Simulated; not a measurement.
The input, for the program:

```yaml
crystal:
  periodic: [false, false, false]
  atoms:
    - {symbol: F, position_ang: [0.000000, 0.000000, -1.771600]}
    - {symbol: Si, position_ang: [0.000000, 0.000000, -0.179400]}
    - {symbol: Si, position_ang: [0.000000, 0.000000, 1.951000]}
basis:
  gaussian: {orbitals: STO-3G}
magnetization: {spin_polarized: false, initial_magnetization: 3}
correlation: {method: fic_mrcisd_q_relaxed, electrons: outside_noble_gas, active_space: {window: {electrons: 5, orbitals: 4}, states: [{multiplicity: 4, weights: [1, 1, 1]}], root: 2}}
```

```sh
$ dft run in.yaml --threads 1 --pin off --events-out ev --progress --plain --max-ram 2393MiB
```

Roughly how long does this take on 1 thread of Arm Neoverse V2, shared host, and how much host memory?

1.6 s wall and 0.08 GiB.

```
385 factors; integrals over basis functions are off by at most 4.1e-8 eV
mean field evaluation 1: about -18201.7954 eV, gradient 1.5e1 eV
mean field evaluation 2: about -18201.8616 eV, gradient 1.5e1 eV
mean field evaluation 4: about -18203.2678 eV, gradient 1.9e0 eV
mean field evaluation 8: about -18203.3266 eV, gradient 4.7e-2 eV
mean field evaluation 16: about -18203.3258 eV, gradient 3.5e-4 eV
mean field evaluation 32: about -18204.8264 eV, gradient 9.8e-7 eV
mean field evaluation 64: about -18201.0866 eV, gradient 2.3e-1 eV
mean field evaluation 96: about -18204.8067 eV, gradient 4.1e-1 eV
mean field -18204.82636720 eV, -669.0150293199 hartree, gradient 5.7e-7 eV, S^2 3.750000; 10 other end points of the search recorded, 0 dependent functions left out
reference -18204.82636720 eV, -669.0150293199 hartree; 20, 17 occupied and 3, 6 virtual orbitals, 385 factors
state -18204.77629871 eV, -669.0131893370 hartree
state -18201.05231144 eV, -668.8763353289 hartree
state -18200.33136552 eV, -668.8498410553 hartree
contracted CI cycle   1: correlation 0.00000000 eV, 0.0000000000 hartree, residual 8.47e0 eV
contracted CI cycle   2: correlation -1.96562656 eV, -0.0722354438 hartree, residual 2.70e0 eV
...
contracted CI cycle  56: correlation -2.68286160 eV, -0.0985933452 hartree, residual 2.11e-4 eV
contracted CI cycle  57: correlation -2.68286159 eV, -0.0985933451 hartree, residual 3.92e-4 eV
contracted CI cycle  58: correlation -2.68286160 eV, -0.0985933451 hartree, residual 1.02e-4 eV
contracted CI cycle  59: correlation -2.68286160 eV, -0.0985933452 hartree, residual 5.04e-5 eV
contracted CI cycle  60: correlation -2.68286160 eV, -0.0985933452 hartree, residual 3.96e-5 eV
contracted CI cycle  61: correlation -2.68286160 eV, -0.0985933452 hartree, residual 6.19e-5 eV
contracted CI cycle  62: correlation -2.68286159 eV, -0.0985933451 hartree, residual 4.47e-4 eV
contracted CI cycle  63: correlation -2.68286160 eV, -0.0985933452 hartree, residual 4.91e-5 eV
contracted CI cycle  64: correlation -2.68286160 eV, -0.0985933452 hartree, residual 2.49e-5 eV
contracted CI cycle  65: correlation -2.68286160 eV, -0.0985933452 hartree, residual 1.74e-5 eV
state -18200.33136552 eV, -668.8498410553 hartree; corrected -18203.67423209 eV, -668.9726891359 hartree
Total energy: -18203.67423209 eV, -668.9726891359 hartree
```
